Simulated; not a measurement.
# Nudged elastic band run: AlFH2O

input.yaml

```yaml
crystal:
  periodic: [false, false, false]
  atoms:
    - { symbol: Al, position_ang: [0.353752, -0.084107, 0.139173] }
    - { symbol: F, position_ang: [0.309092, -0.139461, 1.797678] }
    - { symbol: H, position_ang: [1.709866, 0.187068, -0.616871] }
    - { symbol: O, position_ang: [-1.054203, -0.317809, -0.75717] }
    - { symbol: H, position_ang: [-1.948108, -0.492392, -0.42351] }
basis:
  gaussian: { orbitals: def2-SVP }
hamiltonian:
  xc: lda
neb:
  order_check: false
  images: 5
  f_tol: 0.05
  max_iterations: 60
  final_atoms:
    - { symbol: Al, position_ang: [0.24675576, -0.08540285, -0.9247143] }
    - { symbol: F, position_ang: [0.98729722, 0.00423721, 1.25403123] }
    - { symbol: H, position_ang: [1.79779763, 0.1692678, 0.77428379] }
    - { symbol: O, position_ang: [-1.3765669, -0.38170686, -0.61844743] }
    - { symbol: H, position_ang: [-2.28488471, -0.5530963, -0.34585328] }
  initial_path:
    images:
      - { positions_ang: [[0.353752, -0.084107, 0.139173], [0.309092, -0.139461, 1.797678], [1.709866, 0.187068, -0.616871], [-1.054203, -0.317809, -0.75717], [-1.948108, -0.492392, -0.42351]] }
      - { positions_ang: [[0.23677016, -0.05721957, 0.09044402], [0.61250198, -0.0783744, 1.67799448], [1.7199677, 0.11869135, -0.32001172], [-1.21410103, -0.21867845, -0.80648329], [-1.9847398, -0.61111994, -0.50264349]] }
      - { positions_ang: [[0.11978831, -0.03033214, 0.04171505], [0.91591195, -0.01728779, 1.55831097], [1.73006939, 0.0503147, -0.02315244], [-1.37399906, -0.11954789, -0.85579658], [-2.0213716, -0.72984788, -0.58177698]] }
      - { positions_ang: [[0.00280647, -0.00344471, -0.00701393], [1.21932193, 0.04379881, 1.43862745], [1.74017109, -0.01806195, 0.27370683], [-1.5338971, -0.02041734, -0.90510988], [-2.05800339, -0.84857582, -0.66091048]] }
      - { positions_ang: [[0.0841229, -0.03076409, -0.31291406], [1.14198036, 0.03061161, 1.37709538], [1.75937994, 0.0443813, 0.44056582], [-1.4814537, -0.14084718, -0.80955573], [-2.1336305, -0.75008265, -0.55589141]] }
      - { positions_ang: [[0.16543933, -0.05808347, -0.61881418], [1.06463879, 0.01742441, 1.3155633], [1.77858878, 0.10682455, 0.6074248], [-1.4290103, -0.26127702, -0.71400158], [-2.2092576, -0.65158948, -0.45087235]] }
      - { positions_ang: [[0.24675576, -0.08540285, -0.9247143], [0.98729722, 0.00423721, 1.25403123], [1.79779763, 0.1692678, 0.77428379], [-1.3765669, -0.38170686, -0.61844743], [-2.28488471, -0.5530963, -0.34585328]] }
```

Command:

```bash
$ dft run input.yaml --threads 1 --pin off --max-ram 2048MiB --backend cpu --events-out ev --progress --plain --runs-dir out
```

Output, in part (warnings, iteration lines, the closing report on the highest movable image, with atoms numbered from 0):

```
NEB end point (image 0): max|allowed force component| = 6.824e-3 eV/Å (the criterion of neb.relax_end_points is 1.000e-2)
NEB end point (image 6): max|allowed force component| = 2.674e-2 eV/Å (the criterion of neb.relax_end_points is 1.000e-2)
NEB iter   1: max|band force component| = 3.045e0 eV/Å  barrier→ = 3.2918 eV  barrier← = 0.9826 eV  Δτ_max = 0.2000 Å  (175 SCF iters)
NEB iter   2: max|band force component| = 1.409e0 eV/Å  barrier→ = 3.2087 eV  barrier← = 0.8995 eV  Δτ_max = 0.2000 Å  (162 SCF iters)
NEB iter   3: max|band force component| = 1.715e0 eV/Å  barrier→ = 2.9188 eV  barrier← = 0.6097 eV  Δτ_max = 0.1002 Å  (152 SCF iters)
NEB iter   4: max|band force component| = 1.743e0 eV/Å  barrier→ = 2.8896 eV  barrier← = 0.5804 eV  Δτ_max = 0.2000 Å  (146 SCF iters)
NEB iter   5: max|band force component| = 1.323e0 eV/Å  barrier→ = 2.7478 eV  barrier← = 0.4386 eV  Δτ_max = 0.1288 Å  (146 SCF iters)
NEB iter   6: max|band force component| = 9.114e-1 eV/Å  barrier→ = 2.6683 eV  barrier← = 0.3591 eV  Δτ_max = 0.1910 Å  (154 SCF iters)
NEB iter   7: max|band force component| = 8.100e-1 eV/Å  barrier→ = 2.5900 eV  barrier← = 0.2808 eV  Δτ_max = 0.1037 Å  (154 SCF iters)
NEB iter   8: max|band force component| = 5.548e-1 eV/Å  barrier→ = 2.5908 eV  barrier← = 0.2816 eV  CI = image 4  Δτ_max = 0.2000 Å  (138 SCF iters)
NEB iter   9: max|band force component| = 1.992e0 eV/Å  barrier→ = 2.8156 eV  barrier← = 0.5065 eV  CI = image 4  Δτ_max = 0.1037 Å  (154 SCF iters)
NEB iter  10: max|band force component| = 7.626e-1 eV/Å  barrier→ = 2.7020 eV  barrier← = 0.3929 eV  CI = image 4  Δτ_max = 0.1328 Å  (140 SCF iters)
NEB iter  11: max|band force component| = 3.924e-1 eV/Å  barrier→ = 2.6902 eV  barrier← = 0.3810 eV  CI = image 4  Δτ_max = 0.1222 Å  (147 SCF iters)
NEB iter  12: max|band force component| = 2.402e-1 eV/Å  barrier→ = 2.6744 eV  barrier← = 0.3652 eV  CI = image 4  Δτ_max = 0.1906 Å  (137 SCF iters)
NEB iter  13: max|band force component| = 8.364e-1 eV/Å  barrier→ = 2.6551 eV  barrier← = 0.3459 eV  CI = image 4  Δτ_max = 0.1006 Å  (138 SCF iters)
NEB iter  14: max|band force component| = 3.527e-1 eV/Å  barrier→ = 2.6500 eV  barrier← = 0.3408 eV  CI = image 4  Δτ_max = 0.0992 Å  (131 SCF iters)
NEB iter  15: max|band force component| = 2.216e-1 eV/Å  barrier→ = 2.6482 eV  barrier← = 0.3390 eV  CI = image 4  Δτ_max = 0.0463 Å  (133 SCF iters)
NEB iter  16: max|band force component| = 1.056e-1 eV/Å  barrier→ = 2.6475 eV  barrier← = 0.3384 eV  CI = image 4  Δτ_max = 0.0087 Å  (135 SCF iters)
NEB iter  17: max|band force component| = 1.542e-2 eV/Å  barrier→ = 2.6473 eV  barrier← = 0.3381 eV  CI = image 4  Δτ_max = 0.0000 Å  (257 SCF iters)
Total energy: -11326.97132728 eV, -416.2585185806 hartree
Atom 0 at     0.261674    -0.382054    -0.349199 Å, force    -0.004593     0.007102     0.003351 eV/Å
Atom 1 at     0.908993     0.358798     1.222486 Å, force     0.003302    -0.000184    -0.002433 eV/Å
Atom 2 at     1.771452    -0.057778     0.443959 Å, force    -0.006269    -0.002772     0.002474 eV/Å
Atom 3 at    -1.425391    -0.260408    -0.289362 Å, force     0.010133    -0.005152    -0.011264 eV/Å
Atom 4 at    -2.146329    -0.505260    -0.888583 Å, force    -0.002573     0.001007     0.007871 eV/Å
Dipole moment:    -0.202250    -0.136607    -0.305246 e Å
```

It converged. A vibrational analysis at the climbing image gives one clearly imaginary mode, 983i cm⁻¹: a first-order saddle point. The orbitals stay closed-shell, which can raise the energy where a bond breaks towards radicals; this wasn't checked here.

Final band (atoms are numbered from 1 in the order of the input):

```json
{"image": "0", "path coordinate (Å)": "0.00", "energy (kJ/mol)": "0.0", "Al1–F2 (Å)": "1.66", "Al1–H3 (Å)": "1.58", "F2–H3 (Å)": "2.81"}
{"image": "1", "path coordinate (Å)": "0.48", "energy (kJ/mol)": "10.2", "Al1–F2 (Å)": "1.65", "Al1–H3 (Å)": "1.58", "F2–H3 (Å)": "2.68"}
{"image": "2", "path coordinate (Å)": "0.96", "energy (kJ/mol)": "58.1", "Al1–F2 (Å)": "1.65", "Al1–H3 (Å)": "1.58", "F2–H3 (Å)": "2.28"}
{"image": "3", "path coordinate (Å)": "1.44", "energy (kJ/mol)": "171.0", "Al1–F2 (Å)": "1.69", "Al1–H3 (Å)": "1.61", "F2–H3 (Å)": "1.76"}
{"image": "4", "path coordinate (Å)": "1.92", "energy (kJ/mol)": "255.4", "Al1–F2 (Å)": "1.85", "Al1–H3 (Å)": "1.74", "F2–H3 (Å)": "1.23"}
{"image": "5", "path coordinate (Å)": "2.46", "energy (kJ/mol)": "224.7", "Al1–F2 (Å)": "2.15", "Al1–H3 (Å)": "2.23", "F2–H3 (Å)": "0.96"}
{"image": "6", "path coordinate (Å)": "3.01", "energy (kJ/mol)": "222.8", "Al1–F2 (Å)": "2.30", "Al1–H3 (Å)": "2.31", "F2–H3 (Å)": "0.96"}
```

Time of the run: 58 s on 1 thread of Arm Neoverse V1 (shared host), peak memory 0.096 GiB.
